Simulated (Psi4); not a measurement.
# CH5BN (SMILES B[N]C): UMP2/def2-SVPD

Aim: the vertical doublet–quartet gap of CH5BN at UMP2/def2-SVPD, from 2 runs. 

Program for the calculation: Psi4 1.11.

1 further run of the same task is left out (set aside as unsound or not needed). Runs told in other sessions of the task aren't counted.

## 1. The system as given

CH5BN has 8 atoms, charge 0, and is taken as a doublet. As SMILES, `B[N]C`. Geometry: relaxed at PBE0-D4/def2-TZVP.

Bond lengths: B1–N2 1.332 Å, N2–C3 1.390 Å, B1–H4 1.210 Å, B1–H5 1.203 Å, C3–H6 1.096 Å, C3–H7 1.096 Å, C3–H8 1.102 Å. Angles: B1–N2–C3 164.6°, N2–B1–H4 118.7°, N2–B1–H5 121.1°, N2–C3–H6 112.2°, N2–C3–H7 112.2°, N2–C3–H8 109.0°, H4–B1–H5 120.3°, H6–C3–H7 109.2°, H6–C3–H8 107.0°, H7–C3–H8 107.0°.

## 2. The energy at UMP2/def2-SVPD

The input, job.in:

```
memory 2.2 GB

molecule mol {
  0 2
  B
  N 1 1.332179
  C 2 1.38977 1 164.57208
  H 1 1.20999 2 118.68565 3 0.2536
  H 1 1.203456 4 120.25709 2 -179.9902
  H 3 1.095557 2 112.16523 1 -118.63753
  H 3 1.095506 6 109.23966 2 125.02563
  H 3 1.101909 7 107.02394 6 -115.53757
  symmetry c1
  no_reorient
  no_com
}

set {
  basis def2-SVPD
  reference uhf
  puream true
  e_convergence 1e-09
  d_convergence 1e-08
  scf_type pk
  num_frozen_docc 3
  mp2_type conv
  maxiter 100
}

result, w = energy('mp2', return_wfn=True)
```

The run is started by

```sh
$ psi4 -i job.in -o job.out -n 1
```

job.out:

```text
[...]
  Running in c1 symmetry.
[...]
  Nuclear repulsion =   63.858630363550844
[...]
  Multiplicity = 2
[...]
  Nalpha       = 12
  Nbeta        = 11
[...]
    Number of basis functions: 100
[...]
   @UHF iter   1:  -119.68252760925535   -8.13515e-01   3.39541e-03 ADIIS/DIIS
[...]
   @UHF iter  16:  -119.79549873658171   -2.50111e-12   4.94330e-09 DIIS
[...]
   @S^2 Observed:                7.796016845E-01
[...]
    Orbital Energies [Eh]
    ---------------------
    Alpha Occupied:
       1A    -15.594128     2A    -11.284651     3A     -7.588969
       4A     -1.218955     5A     -0.934682     6A     -0.709683
       7A     -0.665447     8A     -0.630290     9A     -0.577207
      10A     -0.531237    11A     -0.437129    12A     -0.405487
    Alpha Virtual:
      13A      0.082358    14A      0.114368    15A      0.142062
      16A      0.170452    17A      0.182227    18A      0.199733
      19A      0.202136    20A      0.205545    21A      0.221293
      22A      0.243397    23A      0.261000    24A      0.270476
      25A      0.274181    26A      0.282315    27A      0.351129
[...]
  @UHF Final Energy:  -119.79549873658171
   => Energetics <=
    Nuclear Repulsion Energy =             63.8586303635508443
    One-Electron Energy =                -286.9392037768250248
    Two-Electron Energy =                 103.2850746766924743
    Total Energy =                       -119.7954987365817061
  UHF NO Occupations:
  HONO-2 :   10  A 1.9967079
  HONO-1 :   11  A 1.9927760
  HONO-0 :   12  A 1.0000000
  LUNO+0 :   13  A 0.0072240
  LUNO+1 :   14  A 0.0032921
[...]
 Multipole Moments:
 ------------------------------------------------------------------------------------
     Multipole            Electronic (a.u.)      Nuclear  (a.u.)        Total (a.u.)
 ------------------------------------------------------------------------------------
 L = 1.  Multiply by 2.5417464519 to convert [e a0] to [Debye]
 Dipole X            :          0.0011177           -0.0008773            0.0002404
 Dipole Y            :          0.7431736           -0.9056601           -0.1624865
 Dipole Z            :         -1.4276060            2.2256113            0.7980053
 Magnitude           :                                                    0.8143798
[...]
	SCS-MP2 Total Energy (a.u.)        :  -120.18183562369931
	SOS-MP2 Total Energy (a.u.)        :  -120.15335553045182
	SCSN-MP2 Total Energy (a.u.)       :  -119.94587362892847
[...]
	SOS-PI-MP2 Total Energy (a.u.)     :  -120.21299832943018
[...]
	MP2 Total Energy (a.u.)            :  -120.17915301121594
[...]
```

It took 7.8 s on 1 thread of Intel Xeon Platinum 8488C (Sapphire Rapids), shared host; peak memory 0.59 GiB.

## 3. The quartet, same level

The input, input.inp:

```
memory 2.2 GB

molecule {
  0 4
  B     -0.373900     1.096100    -0.965000
  N      0.058500     0.275600    -0.008700
  C      0.339600    -0.835900     0.776800
  H     -1.007800     0.632300    -1.885400
  H     -0.143000     2.276400    -0.921600
  H     -0.096400    -0.755000     1.778600
  H      1.416200    -1.018200     0.865300
  H     -0.101000    -1.728600     0.304400
  symmetry c1
}

set {
  reference uhf
  puream true
  e_convergence 1e-09
  d_convergence 1e-08
  scf_type pk
  num_frozen_docc 3
  mp2_type conv
  maxiter 100
}

result, w = energy("mp2/def2-SVPD", return_wfn=True)
print_variables()
```

The run is started by

```sh
$ psi4 -n 1 input.inp input.out
```

input.out:

```text
[...]
  Running in c1 symmetry.
[...]
  Nuclear repulsion =   63.858645311702894
[...]
  Multiplicity = 4
[...]
  Nalpha       = 13
  Nbeta        = 10
[...]
    Number of basis functions: 100
[...]
   @UHF iter   1:  -119.45997386367830   -5.90960e-01   3.44106e-03 ADIIS/DIIS
[...]
   @UHF iter  15:  -119.61418247803486   -5.05906e-12   5.90991e-09 DIIS
[...]
   @S^2 Observed:                3.785642758E+00
[...]
    Orbital Energies [Eh]
    ---------------------
    Alpha Occupied:
       1A    -15.713198     2A    -11.335080     3A     -7.542995
       4A     -1.341016     5A     -1.005754     6A     -0.783637
       7A     -0.754954     8A     -0.742183     9A     -0.581724
      10A     -0.580033    11A     -0.566525    12A     -0.415908
      13A     -0.177887
    Alpha Virtual:
      14A      0.067624    15A      0.109175    16A      0.162618
      17A      0.168298    18A      0.172179    19A      0.184583
      20A      0.189168    21A      0.226526    22A      0.236118
      23A      0.241531    24A      0.250033    25A      0.255794
[...]
  @UHF Final Energy:  -119.61418247803486
   => Energetics <=
    Nuclear Repulsion Energy =             63.8586453117028938
    One-Electron Energy =                -285.8298058904798040
    Two-Electron Energy =                 102.3569781007420403
    Total Energy =                       -119.6141824780348628
  UHF NO Occupations:
  HONO-2 :   11  A 1.0000000
  HONO-1 :   12  A 1.0000000
  HONO-0 :   13  A 1.0000000
  LUNO+0 :   14  A 0.0079274
  LUNO+1 :   15  A 0.0037409
[...]
 Multipole Moments:
 ------------------------------------------------------------------------------------
     Multipole            Electronic (a.u.)      Nuclear  (a.u.)        Total (a.u.)
 ------------------------------------------------------------------------------------
 L = 1.  Multiply by 2.5417464519 to convert [e a0] to [Debye]
 Dipole X            :          0.3441564            0.3450458            0.6892022
 Dipole Y            :          0.3928253           -2.0721516           -1.6793263
 Dipole Z            :          0.4646190            1.1664878            1.6311068
 Magnitude           :                                                    2.4404192
[...]
	SCS-MP2 Total Energy (a.u.)        :  -119.96753355876680
	SOS-MP2 Total Energy (a.u.)        :  -119.94031243987722
	SCSN-MP2 Total Energy (a.u.)       :  -119.75790998577187
[...]
	SOS-PI-MP2 Total Energy (a.u.)     :  -119.99466743351762
[...]
	MP2 Total Energy (a.u.)            :  -119.96762080290559
[...]
```

It took 10 s on 1 thread of Intel Xeon Platinum 8488C (Sapphire Rapids), shared host; peak memory 0.6 GiB.

## 4. Summary of results

At UMP2/def2-SVPD, 3 core orbitals frozen:

| quantity | value |
| --- | --- |
| doublet: total energy | -120.17915 Eh |
| doublet: HOMO energy (Hartree–Fock orbitals) (highest over α and β) | -10.67 eV |
| doublet: LUMO energy (Hartree–Fock orbitals) (lowest over α and β) | 2.09 eV |
| doublet: correlation energy (3 core orbitals frozen) | -383.7 mEh |
| doublet: ⟨S²⟩ of the reference determinant | 0.780 |
| quartet: total energy | -119.96762 Eh |
| quartet: HOMO energy (Hartree–Fock orbitals) (highest over α and β) | -4.84 eV |
| quartet: LUMO energy (Hartree–Fock orbitals) (lowest over α and β) | 0.23 eV |
| quartet: correlation energy (3 core orbitals frozen) | -353.4 mEh |
| quartet: ⟨S²⟩ of the reference determinant | 3.786 |
| vertical energy of the quartet above the doublet | 5.756 eV |

**Reading.** At this shape the quartet lies 5.76 eV (133 kcal/mol) above the doublet.
